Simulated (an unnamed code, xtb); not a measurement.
**Ligand exchange: H2S + BH(CH3)(SiH3) → SiH4 + BH(CH3)(SH)**

Species: H2S (hydrogen sulfide) `S`, singlet; BH(CH3)(SiH3), singlet; SiH4 (silane) `[SiH4]`, singlet; BH(CH3)(SH), singlet. The partners trade SH for SiH3: H–SH and B–SiH3 bonds give way to H–SiH3 and B–SH.

Shapes, held fixed at every level: PBE0-D4/def2-TZVP. Flexible molecules stand in one conformer, not always the lowest. Programs: unnamed code, xtb 6.7.1. The zero-point and thermal change to 298 K, harmonic and unscaled (PBE0-D4/def2-TZVP), is +3.9 kJ/mol.

```json
{"level": "GFN1-xTB", "kind": "semi-empirical", "ΔH(298 K) (kJ/mol)": "-135.0", "less CCSD(T)/CBS estimate": "-19.5", "core time (sum over the molecules)": "–"}
{"level": "HF/def2-SVP", "kind": "Hartree–Fock", "ΔH(298 K) (kJ/mol)": "-120.5", "less CCSD(T)/CBS estimate": "-5.0", "core time (sum over the molecules)": "–"}
{"level": "HF/def2-TZVPP", "kind": "Hartree–Fock", "ΔH(298 K) (kJ/mol)": "-115.8", "less CCSD(T)/CBS estimate": "-0.3", "core time (sum over the molecules)": "–"}
{"level": "PBE-D4/def2-TZVPP", "kind": "GGA", "ΔH(298 K) (kJ/mol)": "-113.7", "less CCSD(T)/CBS estimate": "+1.8", "core time (sum over the molecules)": "11 s"}
{"level": "PBE0-D4/def2-TZVPP", "kind": "global hybrid", "ΔH(298 K) (kJ/mol)": "-113.9", "less CCSD(T)/CBS estimate": "+1.6", "core time (sum over the molecules)": "12 s"}
{"level": "r2SCAN0-D4/def2-TZVPP", "kind": "global hybrid", "ΔH(298 K) (kJ/mol)": "-118.1", "less CCSD(T)/CBS estimate": "-2.6", "core time (sum over the molecules)": "21 s"}
{"level": "CCSD(T)/def2-SVP", "kind": "coupled cluster or CI", "ΔH(298 K) (kJ/mol)": "-127.7", "less CCSD(T)/CBS estimate": "-12.2", "core time (sum over the molecules)": "7.2 s"}
{"level": "CCSD(T)/def2-TZVPP", "kind": "coupled cluster or CI", "ΔH(298 K) (kJ/mol)": "-116.8", "less CCSD(T)/CBS estimate": "-1.3", "core time (sum over the molecules)": "2.5 min"}
{"level": "CCSD(T)/CBS estimate", "kind": "coupled cluster or CI", "ΔH(298 K) (kJ/mol)": "-115.5", "less CCSD(T)/CBS estimate": "0.0", "core time (sum over the molecules)": "4.3 min"}
```

The highest level, CCSD(T)/CBS estimate, gives ΔH(298 K) = -115.5 kJ/mol; the levels span -135.0 to -113.7. The column of differences is taken from that level and isn't an error. No measured value is set beside it here. The CBS estimate extrapolates MP2 from def2-TZVPP and def2-QZVPP and adds CCSD(T) − MP2 in the triple-zeta set, cores frozen. Core time is wall time times threads, on shared x86 and Arm servers, and rough.

Time and hardware: 1 to 2 threads of various AMD EPYC, Arm Neoverse and Intel Xeon processors (where recorded). PBE0-D4/def2-TZVPP single point in the unnamed code (4 runs, 3 to 10 atoms), 0.25 to 2.9 s each on 2 threads; r2SCAN0-D4/def2-TZVPP single point in the unnamed code (4 runs, 3 to 10 atoms), 0.55 to 5 s each on 2 threads; PBE0-D4/def2-TZVP vibrational analysis in the unnamed code (4 runs, 3 to 10 atoms), 2.9 s to 1.8 min each on 2 threads. Each time covers all that its run computed. Some hosts were shared, and the unnamed code was a development build.
